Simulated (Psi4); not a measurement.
# CCSD/6-311+G(d,p) run of C3H3N (SMILES [C-]#[N+]C=C)

Aim: the vertical ionisation energy of C3H3N at CCSD/6-311+G**, from 2 runs. The job is set up through a Python script.

The results are computed with Psi4 1.11.

1 further run of the same task is left out (set aside as unsound or not needed).

### 1 Starting point

C3H3N has 7 atoms, charge 0, and is taken as a singlet. SMILES: `[C-]#[N+]C=C`. Geometry: relaxed at GFN2-xTB.

Bond lengths: C1–N2 1.167 Å, N2–C3 1.356 Å, C3–C4 1.325 Å, C3–H5 1.083 Å, C4–H6 1.075 Å, C4–H7 1.077 Å. Angles: C1–N2–C3 179.0°, N2–C3–C4 122.6°, N2–C3–H5 114.1°, C4–C3–H5 123.2°, C3–C4–H6 121.1°, C3–C4–H7 121.5°, H6–C4–H7 117.4°.

### 2 The energy at CCSD/6-311+G(d,p)

run.py

```python
import psi4

psi4.set_memory('1600 MB')
psi4.set_num_threads(1)
psi4.set_output_file('c3h3n.out', False)

molecule = psi4.geometry("""
C      0.711430    -2.322280     0.468870
N      0.559960    -1.172370     0.335730
C      0.404760     0.166800     0.193400
C     -0.668010     0.706600    -0.367360
H      1.232800     0.751230     0.575140
H     -0.765080     1.772300    -0.467880
H     -1.475860     0.097720    -0.737890
symmetry c1
no_reorient
no_com
""")

options = {'basis': '6-311+G**', 'puream': True, 'e_convergence': 1e-09, 'd_convergence': 1e-08, 'scf_type': 'pk', 'num_frozen_docc': 4}
psi4.set_options(options)

e_tot = psi4.energy("ccsd")
print(f'total energy {e_tot:.8f} hartree = {e_tot * 27.211386:.5f} eV')
```

Command:

```sh
$ python run.py
```

c3h3n.out:

```text
[...]
  Running in c1 symmetry.
[...]
  Nuclear repulsion =   93.359321315705984
[...]
  Multiplicity = 1
[...]
  Nalpha       = 14
  Nbeta        = 14
[...]
    Number of basis functions: 106
[...]
   @RHF iter   1:  -169.70789780771975   -9.75942e-01   3.40790e-03 DIIS/ADIIS
[...]
   @RHF iter  13:  -169.78070957594920   -8.64020e-12   4.84427e-09 DIIS
[...]
    Orbital Energies [Eh]
    ---------------------
    Doubly Occupied:
       1A    -15.609431     2A    -11.312836     3A    -11.291419
       4A    -11.259118     5A     -1.301165     6A     -1.090655
       7A     -0.915510     8A     -0.745773     9A     -0.672199
      10A     -0.580926    11A     -0.572091    12A     -0.496047
      13A     -0.484622    14A     -0.382286
[...]
  @RHF Final Energy:  -169.78070957594920
   => Energetics <=
    Nuclear Repulsion Energy =             93.3593213157059836
    One-Electron Energy =                -412.8519072582824947
    Two-Electron Energy =                 149.7118763666273082
    Total Energy =                       -169.7807095759492029
[...]
 Multipole Moments:
 ------------------------------------------------------------------------------------
     Multipole            Electronic (a.u.)      Nuclear  (a.u.)        Total (a.u.)
 ------------------------------------------------------------------------------------
 L = 1.  Multiply by 2.5417464519 to convert [e a0] to [Debye]
 Dipole X            :        -10.8061118           10.5837135           -0.2223983
 Dipole Y            :         28.1977374          -26.9826812            1.2150562
 Dipole Z            :         -6.7635617            6.5931411           -0.1704207
 Magnitude           :                                                    1.2469425
[...]
      * MP2 total energy                      = -170.340699083003500
[...]
      * CCSD total energy                     = -170.368083924200050
```

On the terminal:

```text
Memory set to   1.490 GiB by Python driver.
  Threads set to 1 by Python driver.
total energy -170.36808392 hartree = -4635.95169 eV
```

Run time: 28 s. Hardware: 1 thread of Intel Xeon 6975P-C (Granite Rapids), shared host; peak memory 1.3 GiB.

### 3 The doublet cation

run.py

```python
import psi4

psi4.set_memory(1600000000)
psi4.set_num_threads(1)
psi4.core.set_output_file('run.log', False)

mol = psi4.geometry("""
1 2
C      0.711430    -2.322280     0.468870
N      0.559960    -1.172370     0.335730
C      0.404760     0.166800     0.193400
C     -0.668010     0.706600    -0.367360
H      1.232800     0.751230     0.575140
H     -0.765080     1.772300    -0.467880
H     -1.475860     0.097720    -0.737890
units angstrom
symmetry c1
""")

psi4.set_options({
    'reference': 'uhf',
    'puream': True,
    'e_convergence': 1e-09,
    'd_convergence': 1e-08,
    'scf_type': 'pk',
    'num_frozen_docc': 4,
    'maxiter': 200,
})

E = psi4.energy("ccsd/6-311+G**", molecule=mol)
print('E =', round(E, 9))
```

Command:

```sh
$ python run.py
```

run.log:

```text
[...]
  Running in c1 symmetry.
[...]
  Nuclear repulsion =   93.359321315705984
[...]
  Multiplicity = 2
[...]
  Nalpha       = 14
  Nbeta        = 13
[...]
    Number of basis functions: 106
[...]
   @UHF iter   1:  -169.23345804629938   -5.01503e-01   4.57022e-03 DIIS/ADIIS
[...]
   @UHF iter  21:  -169.41790801462872   -9.72022e-12   7.24730e-09 DIIS
[...]
   @S^2 Observed:                1.498816514E+00
[...]
    Orbital Energies [Eh]
    ---------------------
    Alpha Occupied:
       1A    -15.927460     2A    -11.670933     3A    -11.525163
       4A    -11.455539     5A     -1.576677     6A     -1.345842
       7A     -1.136351     8A     -0.981340     9A     -0.939549
      10A     -0.873584    11A     -0.855852    12A     -0.790787
      13A     -0.761139    14A     -0.638334
    Alpha Virtual:
      15A     -0.141340    16A     -0.126856    17A     -0.085721
      18A     -0.056331    19A     -0.049957    20A     -0.045889
      21A     -0.027052    22A     -0.026617    23A     -0.020088
      24A     -0.003396    25A      0.008373    26A      0.023867
[...]
  @UHF Final Energy:  -169.41790801462872
   => Energetics <=
    Nuclear Repulsion Energy =             93.3593213157059836
    One-Electron Energy =                -405.4964348084928361
    Two-Electron Energy =                 142.7192054781581305
    Total Energy =                       -169.4179080146287220
  UHF NO Occupations:
  HONO-2 :   12  A 1.8913033
  HONO-1 :   13  A 1.7535532
[...]
 Multipole Moments:
 ------------------------------------------------------------------------------------
     Multipole            Electronic (a.u.)      Nuclear  (a.u.)        Total (a.u.)
 ------------------------------------------------------------------------------------
 L = 1.  Multiply by 2.5417464519 to convert [e a0] to [Debye]
 Dipole X            :          1.7534127           -1.5932935            0.1601192
 Dipole Y            :         -4.7629900            4.1117801           -0.6512099
 Dipole Z            :          1.1072025           -0.9950862            0.1121163
 Magnitude           :                                                    0.6799136
[...]
      * MP2 total energy                      = -169.896905636880092
[...]
      * CCSD total energy                     = -169.959523615671486
```

Standard output:

```text
Memory set to   1.490 GiB by Python driver.
  Threads set to 1 by Python driver.
E = -169.959523616
```

Wall time 2.3 min (1 thread of Intel Xeon 6975P-C (Granite Rapids), shared host); peak memory 1.3 GiB.

### 4 Outcome

At CCSD/6-311+G**, 4 core orbitals frozen:

| quantity | value |
| --- | --- |
| singlet C3H3N: total energy | -170.36808 Eh |
| singlet C3H3N: HOMO energy (Hartree–Fock orbitals) | -10.40 eV |
| singlet C3H3N: LUMO energy (Hartree–Fock orbitals) | 1.72 eV |
| singlet C3H3N: HOMO–LUMO gap (Hartree–Fock orbitals) | 12.12 eV |
| singlet C3H3N: correlation energy (4 core orbitals frozen) | -587.4 mEh |
| singlet C3H3N: T1 diagnostic | 0.015 |
| doublet cation: total energy | -169.95952 Eh |
| doublet cation: HOMO energy (Hartree–Fock orbitals) (highest over α and β) | -16.89 eV |
| doublet cation: LUMO energy (Hartree–Fock orbitals) (lowest over α and β) | -7.07 eV |
| doublet cation: correlation energy (4 core orbitals frozen) | -541.6 mEh |
| doublet cation: ⟨S²⟩ of the reference determinant | 1.499 |
| doublet cation: T1 diagnostic | 0.085 |
| vertical ionisation energy (to the doublet cation) | 11.117 eV |

The vertical ionisation energy comes to 11.12 eV (1073 kJ/mol). ⟨S²⟩ (doublet cation) is 1.50 where a pure doublet has 0.75: the reference is spin-contaminated. The T1 diagnostic (doublet cation) of 0.085 is above the customary mark for such species, so a single reference may not serve.
